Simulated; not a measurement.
Geometry optimisation, RKS CAM-B3LYP-D4/6-31G* in the program.

input.yaml

```yaml
crystal:
  periodic: [false, false, false]
  atoms:
    - { symbol: Si, position_ang: [0.0, 0.0, 0.0] }
    - { symbol: Cl, position_ang: [0.0, 0.0, 2.48] }
    - { symbol: C, position_ang: [1.7634, 0.0, -0.6227] }
    - { symbol: H, position_ang: [2.1111, -1.0463, -0.7509] }
    - { symbol: H, position_ang: [1.8119, 0.5276, -1.5981] }
    - { symbol: H, position_ang: [2.4154, 0.5187, 0.1108] }
    - { symbol: H, position_ang: [-0.6877, 1.1914, -0.4862] }
    - { symbol: H, position_ang: [-0.6877, -1.1914, -0.4862] }
    - { symbol: H, position_ang: [-1.6702, 0.0, 0.555] }
    - { symbol: H, position_ang: [-1.4379, 0.0, 1.5063] }
basis:
  gaussian: { orbitals: "6-31G*" }
hamiltonian:
  xc: cam_b3lyp
  dispersion: d4
relax:
  f_tol: 0.15
  max_steps: 25
  restrain:
    - { distance: [0, 8], at: 1.46, k: 30.0 }
    - { distance: [9, 1], at: 1.37, k: 30.0 }
    - { distance: [0, 1], at: 3.33, k: 30.0 }
    - { distance: [9, 8], at: 1.86, k: 30.0 }
```

Launched with:

```bash
$ dft run input.yaml --threads 2 --pin off --max-ram 3072MiB --backend cpu --events-out ev --progress --plain --runs-dir out
```

**Question.** Where does it end, and by what steps?

**Answer.** It converged. The restraints hold the end off the free minimum. After 10 steps the energy has fallen by 1.954 eV (the restraints' own energy left out); H10 moved furthest, 1.07 Å. Joined: Cl2–H10 (1.74 → 1.33 Å).

```csv
step,energy less start (eV),largest force component (eV/Å),accepted
0,0.0000,3.377,yes
1,1.2640,3.107,yes
2,1.3209,2.723,yes
3,0.4469,2.465,yes
4,-0.5070,1.684,yes
5,-1.1949,1.197,yes
6,-1.6114,1.219,yes
7,-1.8256,1.814,yes
8,-1.9232,1.162,yes
9,-1.9359,1.328,yes
10,-1.9538,1.301,yes
```

```xyz
10
Properties=species:S:1:pos:R:3
Si -0.370 0.043 -0.621
Cl 0.465 -0.221 2.618
C 1.490 0.027 -0.384
H 1.836 -0.916 0.041
H 1.962 0.153 -1.364
H 1.832 0.832 0.266
H -0.762 1.290 -1.331
H -0.770 -1.106 -1.473
H -1.227 -0.019 0.569
H -0.837 -0.083 2.389
```

Time of the run: 26 s on 2 threads of Intel(R) Xeon(R) Platinum 8259CL CPU @ 2.50GHz (Skylake/Cascade Lake), with other jobs on the host, peak memory 0.17 GiB.
